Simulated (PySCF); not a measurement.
Lewis adducts of B(CH3)3. Isolated molecules, 0 K electronic values unless said otherwise. One relaxed conformer stands for each flexible species; it need not be the lowest. Strings in code marks are SMILES.

The HOMO from two functionals at the same geometries (B3LYP-D3(BJ)/def2-SVP), both in PySCF: PBE-D3(BJ)/def2-TZVP and B3LYP-D3(BJ)/def2-TZVP. B3LYP has the VWN-RPA correlation part, as in Gaussian. 

| species | B3LYP-D3(BJ)/def2-TZVP (eV) |
|---|---|
| free Lewis acid (`CB(C)C`) | -8.29 |
| adduct with H2O ([B(CH3)3(H2O)]) | -7.63 |
| free base N(CH3)3 | -5.89 |
| adduct with CO | -8.11 |
| adduct with NCH ([B(CH3)3(NCH)]) | -7.26 |
| free base NCH (`C#N`) | -10.11 |
| free base CH3CN (`N#CC`) | -9.19 |
| adduct with H2S | -7.32 |
| adduct with CH3OH | -7.44 |
| free base CH3OH (`CO`) | -7.65 |

**Question.** What does PBE-D3(BJ)/def2-TZVP give for each?

**Answer.** 
- free Lewis acid (`CB(C)C`): -7.10
- adduct with H2O ([B(CH3)3(H2O)]): -6.45
- free base N(CH3)3: -4.74
- adduct with CO: -7.05
- adduct with NCH ([B(CH3)3(NCH)]): -6.24
- free base NCH (`C#N`): -8.99
- free base CH3CN (`N#CC`): -8.07
- adduct with H2S: -6.30
- adduct with CH3OH: -6.27
- free base CH3OH (`CO`): -6.17
Over these rows, drawn at random from the members with no instability flagged (it was tested for open shells, ions and some series alone), PBE minus B3LYP-D3(BJ): mean +1.15 eV, from +1.02 eV to +1.48 eV.
